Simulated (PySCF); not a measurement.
# H2O: NMR shifts at several levels of theory, part 2 of 2

PySCF 2.14.0. Atoms count from 0. Earlier steps stand in the parts before.

### 8 Shielding tensors: BP86/pcseg-1

The job: settings as JSON, then the geometry in Å.

```
{"job": {"kind": "nmr", "xc": "BP86", "basis": "pcseg-1", "pop": false}, "charge": 0, "multiplicity": 1}
O      0.004291     0.378521    -0.002555
H     -0.768585    -0.189524    -0.011120
H      0.775774    -0.191535     0.001121
```

Method: GIAO BP86/pcseg-1 NMR shielding, non-relativistic, gas phase.

What it wrote:

```text
coarse grid: 2328 points
cycle   1  E = -76.2957145375  dE =  5.439e-02  |g| = 7.094e-01  |ddm| = 1.359e+00
cycle   2  E = -76.1035182056  dE =  1.922e-01  |g| = 1.229e+00  |ddm| = 1.157e+00
cycle   3  E = -76.3874972418  dE = -2.840e-01  |g| = 2.939e-02  |ddm| = 7.810e-01
cycle   4  E = -76.3876632251  dE = -1.660e-04  |g| = 5.414e-03  |ddm| = 1.861e-02
cycle   5  E = -76.3876681394  dE = -4.914e-06  |g| = 7.013e-04  |ddm| = 2.772e-03
final grid: 21952 points
cycle   6  E = -76.4090298626  dE = -9.916e-06  |g| = 2.065e-03  |ddm| = 8.588e-03
cycle   7  E = -76.4090287980  dE =  1.065e-06  |g| = 3.244e-03  |ddm| = 3.168e-03
cycle   8  E = -76.4090306322  dE = -1.834e-06  |g| = 2.168e-04  |ddm| = 1.939e-03
cycle   9  E = -76.4090306420  dE = -9.867e-09  |g| = 3.079e-06  |ddm| = 1.604e-04
cycle  10  E = -76.4090306420  dE = -1.990e-12  |g| = 8.413e-07  |ddm| = 2.304e-06
converged SCF energy = -76.4090306420

GIAO shielding tensors (ppm)
atom      isotropic    diamagn.    paramagn.     s11        s22        s33       span
  0 O      337.479     383.571     -46.092    313.012    341.472    357.952     44.940
  1 H       31.463      31.053       0.410     24.479     26.069     43.841     19.362
  2 H       31.462      31.049       0.413     24.478     26.069     43.839     19.361
```

It took 0.24 s on 1 thread of Intel Xeon at 2.30GHz, shared host.

This run: δ O0 0.0, H1 0.37 ppm (means over like atoms).

### 9 Shielding tensors: OPBE/pcseg-1

The job: settings as JSON, then the geometry in Å.

```
{"job": {"kind": "nmr", "xc": "OPBE", "basis": "pcseg-1", "pop": false}, "charge": 0, "multiplicity": 1}
O      0.004291     0.378521    -0.002555
H     -0.768585    -0.189524    -0.011120
H      0.775774    -0.191535     0.001121
```

Level: GIAO OPBE/pcseg-1 NMR shielding, non-relativistic, gas phase.

What it wrote:

```text
coarse grid: 2328 points
cycle   1  E = -76.2635613804  dE =  3.753e-02  |g| = 6.750e-01  |ddm| = 1.367e+00
cycle   2  E = -76.1190813655  dE =  1.445e-01  |g| = 1.095e+00  |ddm| = 1.104e+00
cycle   3  E = -76.3476283749  dE = -2.285e-01  |g| = 2.621e-02  |ddm| = 7.275e-01
cycle   4  E = -76.3477644032  dE = -1.360e-04  |g| = 4.630e-03  |ddm| = 1.639e-02
cycle   5  E = -76.3477680124  dE = -3.609e-06  |g| = 7.628e-04  |ddm| = 2.440e-03
final grid: 21952 points
cycle   6  E = -76.3693044522  dE = -7.441e-06  |g| = 1.183e-02  |ddm| = 1.721e-02
cycle   7  E = -76.3692622603  dE =  4.219e-05  |g| = 1.927e-02  |ddm| = 1.819e-02
cycle   8  E = -76.3693291420  dE = -6.688e-05  |g| = 1.616e-04  |ddm| = 1.140e-02
cycle   9  E = -76.3693291477  dE = -5.685e-09  |g| = 1.158e-05  |ddm| = 1.345e-04
cycle  10  E = -76.3693291477  dE = -2.505e-11  |g| = 2.047e-06  |ddm| = 7.552e-06
converged SCF energy = -76.3693291477

GIAO shielding tensors (ppm)
atom      isotropic    diamagn.    paramagn.     s11        s22        s33       span
  0 O      336.325     383.123     -46.798    311.580    340.262    357.132     45.552
  1 H       31.496      31.208       0.288     24.473     26.076     43.939     19.466
  2 H       31.495      31.204       0.291     24.472     26.076     43.937     19.464
```

Wall time 0.35 s (1 thread of Intel Xeon at 2.30GHz, shared host).

In short: δ O0 0.0, H1 0.35 ppm (means over like atoms).

### 10 Shielding tensors: KT2/pcseg-1

The job: settings as JSON, then the geometry in Å.

```
{"job": {"kind": "nmr", "xc": "KT2", "basis": "pcseg-1", "pop": false}, "charge": 0, "multiplicity": 1}
O      0.004291     0.378521    -0.002555
H     -0.768585    -0.189524    -0.011120
H      0.775774    -0.191535     0.001121
```

Level: GIAO KT2/pcseg-1 NMR shielding, non-relativistic, gas phase.

What it wrote:

```text
coarse grid: 2328 points
cycle   1  E = -77.3049769761  dE =  6.076e-02  |g| = 7.377e-01  |ddm| = 1.373e+00
cycle   2  E = -77.1169757925  dE =  1.880e-01  |g| = 1.219e+00  |ddm| = 1.206e+00
cycle   3  E = -77.4068859386  dE = -2.899e-01  |g| = 2.358e-02  |ddm| = 8.059e-01
cycle   4  E = -77.4070026897  dE = -1.168e-04  |g| = 5.431e-03  |ddm| = 1.890e-02
cycle   5  E = -77.4070076338  dE = -4.944e-06  |g| = 7.516e-04  |ddm| = 2.717e-03
final grid: 21952 points
cycle   6  E = -77.4439911318  dE = -3.041e-05  |g| = 6.405e-03  |ddm| = 1.645e-02
cycle   7  E = -77.4439786704  dE =  1.246e-05  |g| = 1.042e-02  |ddm| = 9.774e-03
cycle   8  E = -77.4439983865  dE = -1.972e-05  |g| = 2.374e-04  |ddm| = 6.175e-03
cycle   9  E = -77.4439983989  dE = -1.242e-08  |g| = 2.496e-05  |ddm| = 1.813e-04
cycle  10  E = -77.4439983991  dE = -1.096e-10  |g| = 5.146e-07  |ddm| = 1.246e-05
converged SCF energy = -77.4439983991

GIAO shielding tensors (ppm)
atom      isotropic    diamagn.    paramagn.     s11        s22        s33       span
  0 O      335.180     383.826     -48.647    311.753    340.248    353.538     41.784
  1 H       31.473      31.043       0.429     24.504     26.211     43.704     19.200
  2 H       31.472      31.039       0.433     24.503     26.211     43.702     19.198
```

Wall time 0.35 s (1 thread of Intel Xeon at 2.30GHz, shared host).

This run: δ O0 0.0, H1 0.31 ppm (means over like atoms).

### 11 Nuclear shieldings: KT3/pcseg-1

The job: settings as JSON, then the geometry in Å.

```
{"job": {"kind": "nmr", "xc": "KT3", "basis": "pcseg-1", "pop": false}, "charge": 0, "multiplicity": 1}
O      0.004291     0.378521    -0.002555
H     -0.768585    -0.189524    -0.011120
H      0.775774    -0.191535     0.001121
```

Method: GIAO KT3/pcseg-1 NMR shielding, non-relativistic, gas phase.

What it wrote:

```text
coarse grid: 2328 points
cycle   1  E = -77.2368978861  dE =  5.796e-02  |g| = 7.416e-01  |ddm| = 1.387e+00
cycle   2  E = -77.0512322477  dE =  1.857e-01  |g| = 1.212e+00  |ddm| = 1.248e+00
cycle   3  E = -77.3396462589  dE = -2.884e-01  |g| = 2.465e-02  |ddm| = 8.383e-01
cycle   4  E = -77.3397764313  dE = -1.302e-04  |g| = 5.207e-03  |ddm| = 1.956e-02
cycle   5  E = -77.3397810146  dE = -4.583e-06  |g| = 7.425e-04  |ddm| = 2.632e-03
final grid: 21952 points
cycle   6  E = -77.3740488731  dE = -2.666e-05  |g| = 9.820e-03  |ddm| = 1.880e-02
cycle   7  E = -77.3740194508  dE =  2.942e-05  |g| = 1.596e-02  |ddm| = 1.518e-02
cycle   8  E = -77.3740659987  dE = -4.655e-05  |g| = 2.105e-04  |ddm| = 9.643e-03
cycle   9  E = -77.3740660084  dE = -9.646e-09  |g| = 2.398e-05  |ddm| = 1.664e-04
cycle  10  E = -77.3740660085  dE = -1.045e-10  |g| = 8.675e-07  |ddm| = 1.283e-05
converged SCF energy = -77.3740660085

GIAO shielding tensors (ppm)
atom      isotropic    diamagn.    paramagn.     s11        s22        s33       span
  0 O      333.037     383.119     -50.083    309.139    338.550    351.421     42.282
  1 H       31.582      31.216       0.366     24.643     26.391     43.713     19.070
  2 H       31.581      31.212       0.369     24.642     26.391     43.711     19.069
```

It took 0.32 s on 1 thread of Intel Xeon at 2.30GHz, shared host.

In short: δ O0 0.0, H1 0.35 ppm (means over like atoms).

### 12 Nuclear shieldings: B97-D/pcseg-1

The job: settings as JSON, then the geometry in Å.

```
{"job": {"kind": "nmr", "xc": "B97-D", "basis": "pcseg-1", "pop": false}, "charge": 0, "multiplicity": 1}
O      0.004291     0.378521    -0.002555
H     -0.768585    -0.189524    -0.011120
H      0.775774    -0.191535     0.001121
```

Level: GIAO B97-D/pcseg-1 NMR shielding, non-relativistic, gas phase.

What it wrote:

```text
coarse grid: 2328 points
cycle   1  E = -76.2489084277  dE =  5.568e-02  |g| = 7.234e-01  |ddm| = 1.370e+00
cycle   2  E = -76.0646131368  dE =  1.843e-01  |g| = 1.213e+00  |ddm| = 1.183e+00
cycle   3  E = -76.3454880748  dE = -2.809e-01  |g| = 2.773e-02  |ddm| = 7.929e-01
cycle   4  E = -76.3456431502  dE = -1.551e-04  |g| = 5.415e-03  |ddm| = 1.932e-02
cycle   5  E = -76.3456479292  dE = -4.779e-06  |g| = 8.683e-04  |ddm| = 2.769e-03
final grid: 21952 points
cycle   6  E = -76.3667661538  dE = -1.502e-05  |g| = 6.858e-04  |ddm| = 1.103e-02
cycle   7  E = -76.3667662457  dE = -9.187e-08  |g| = 4.237e-04  |ddm| = 9.773e-04
cycle   8  E = -76.3667662635  dE = -1.786e-08  |g| = 2.820e-04  |ddm| = 4.037e-04
cycle   9  E = -76.3667662781  dE = -1.457e-08  |g| = 1.370e-05  |ddm| = 1.710e-04
cycle  10  E = -76.3667662781  dE = -3.364e-11  |g| = 1.414e-06  |ddm| = 7.569e-06
converged SCF energy = -76.3667662781

GIAO shielding tensors (ppm)
atom      isotropic    diamagn.    paramagn.     s11        s22        s33       span
  0 O      335.187     383.516     -48.329    310.421    338.896    356.245     45.824
  1 H       31.495      31.098       0.398     24.536     26.184     43.766     19.230
  2 H       31.494      31.093       0.401     24.535     26.184     43.764     19.229
```

Run time: 0.31 s. Hardware: 1 thread of Intel Xeon at 2.30GHz, shared host.

This run: δ O0 0.0, H1 0.49 ppm (means over like atoms).

### 13 Nuclear shieldings: B3LYP/pcseg-1

The job: settings as JSON, then the geometry in Å.

```
{"job": {"kind": "nmr", "xc": "B3LYP", "basis": "pcseg-1", "pop": false}, "charge": 0, "multiplicity": 1}
O      0.004291     0.378521    -0.002555
H     -0.768585    -0.189524    -0.011120
H      0.775774    -0.191535     0.001121
```

Level: GIAO B3LYP/pcseg-1 NMR shielding, non-relativistic, gas phase.

What it wrote:

```text
coarse grid: 2328 points
cycle   1  E = -76.3155050967  dE =  1.239e-02  |g| = 6.510e-01  |ddm| = 1.340e+00
cycle   2  E = -76.2376186258  dE =  7.789e-02  |g| = 9.258e-01  |ddm| = 9.042e-01
cycle   3  E = -76.3925027371  dE = -1.549e-01  |g| = 2.409e-02  |ddm| = 5.480e-01
cycle   4  E = -76.3926076475  dE = -1.049e-04  |g| = 2.979e-03  |ddm| = 1.343e-02
cycle   5  E = -76.3926091301  dE = -1.483e-06  |g| = 3.752e-04  |ddm| = 1.630e-03
final grid: 21952 points
cycle   6  E = -76.4084483196  dE = -7.420e-06  |g| = 1.261e-03  |ddm| = 6.450e-03
cycle   7  E = -76.4084480897  dE =  2.299e-07  |g| = 1.743e-03  |ddm| = 1.625e-03
cycle   8  E = -76.4084486202  dE = -5.305e-07  |g| = 3.926e-05  |ddm| = 9.846e-04
cycle   9  E = -76.4084486206  dE = -3.330e-10  |g| = 4.993e-06  |ddm| = 3.248e-05
converged SCF energy = -76.4084486206

GIAO shielding tensors (ppm)
atom      isotropic    diamagn.    paramagn.     s11        s22        s33       span
  0 O      338.959     383.661     -44.702    315.715    342.083    359.079     43.364
  1 H       31.254      30.963       0.290     24.193     25.724     43.843     19.650
  2 H       31.252      30.959       0.294     24.193     25.724     43.841     19.649
```

Wall time 0.29 s (1 thread of Intel Xeon at 2.30GHz, shared host).

Key values: δ O0 0.0, H1 0.70 ppm (means over like atoms).

### 14 Side by side: NMR shifts

Isotropic shieldings (ppm), means over like atoms, with basis size and wall time:

| run | H1 | O0 | functions | time |
| --- | --- | --- | --- | --- |
| X3LYP/ANO-RCC-VDZP | 30.94 | 331.6 | 24 | 0.47 s |
| PW91/ANO-RCC-VDZP | 31.18 | 331.3 | 24 | 0.81 s |
| HF/pcseg-1 | 30.75 | 338.6 | 24 | 0.09 s |
| LDA/pcseg-1 | 30.94 | 347.0 | 24 | 0.16 s |
| PBE/pcseg-1 | 31.43 | 339.0 | 24 | 0.24 s |
| BLYP/pcseg-1 | 31.50 | 338.1 | 24 | 0.23 s |
| BP86/pcseg-1 | 31.46 | 337.5 | 24 | 0.24 s |
| OPBE/pcseg-1 | 31.50 | 336.3 | 24 | 0.35 s |
| KT2/pcseg-1 | 31.47 | 335.2 | 24 | 0.35 s |
| KT3/pcseg-1 | 31.58 | 333.0 | 24 | 0.32 s |
| B97-D/pcseg-1 | 31.49 | 335.2 | 24 | 0.31 s |
| B3LYP/pcseg-1 | 31.25 | 339.0 | 24 | 0.29 s |

### 15 Summary of results

The summary covers parts 1 to 2.

```
                                                                   quantity               value
¹H shifts against TMS (X3LYP/ANO-RCC-VDZP, means over atoms taken as alike)            0.92 ppm
                                       shieldings of O (X3LYP/ANO-RCC-VDZP)        O0 331.6 ppm
                                               range of the shielding of O0  331.3 to 347.0 ppm
```

**Reading.** Single values in the summary come from the first run of each kind that ended normally (X3LYP/ANO-RCC-VDZP), which need not be the best level. At X3LYP/ANO-RCC-VDZP: The widest tensor belongs to O0: span 66 ppm, with a paramagnetic part of -48 ppm. Across the 12 runs the shielding of O0 moves most, between 331.3 (PW91/ANO-RCC-VDZP) and 347.0 ppm (LDA/pcseg-1).
